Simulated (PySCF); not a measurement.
Isomers of [C3H8N]+ and their computed core-level spectra.

Theory: PySCF, delta-SCF UKS SCAN, pcX-2 on the ionised atom, pcseg-1 elsewhere, spin-free X2C. Geometries: PBE0-D3(BJ)/def2-SVP; isolated species, one conformer each.

Line lists (1s up to Mg, 2p3/2 beyond; areas count atoms within a level, one atom standing for each set equivalent by bonding):
1. C 1s: 296.36 (area 1), 297.90 (area 2) eV; N 1s: 414.02 eV
2. C 1s: 297.66 (area 2), 298.60 (area 1) eV; N 1s: 413.87 eV
3. C 1s: 296.01 (area 2), 297.73 (area 1) eV; N 1s: 415.10 eV
4. C 1s: 295.22 (area 1), 295.59 (area 1), 297.99 (area 1) eV; N 1s: 414.77 eV

Structures:
A. `C1C[NH2+]C1`
B. `[NH3+]CC=C`
C. `C=[N+](C)C`
D. `[NH3+]C1CC1`

Question: Match each list to its structure.

Answer: 
- 1 = A: another candidate has the same counts of sites, so positions decide. C 1s: 296.36 four-membered-ring carbon, 297.90 sp3 carbon bound to nitrogen (×2); N 1s: 414.02 ammonium nitrogen.
- 2 = C: another candidate has the same counts of sites, so positions decide. C 1s: 297.66 N-methyl carbon (×2), 298.60 C=N carbon; N 1s: 413.87 iminium nitrogen.
- 3 = D: another candidate has the same counts of sites, so positions decide. C 1s: 296.01 three-membered-ring carbon (×2), 297.73 sp3 carbon bound to nitrogen; N 1s: 415.10 ammonium nitrogen.
- 4 = B: no other candidate has these counts of sites. C 1s: 295.22 terminal =CH2 carbon, 295.59 alkene CH carbon, 297.99 sp3 carbon bound to nitrogen; N 1s: 414.77 ammonium nitrogen.

1 of these hole states is spin-contaminated (⟨S²⟩ 0.86, against 0.75; counted from 0.85) and less certain.

Timing: 4 timed runs behind this (inputs of 12 atoms) needed 16 to 25 s of wall time each, on one thread of Arm Neoverse V1 (where recorded). Some hosts were shared with other jobs.
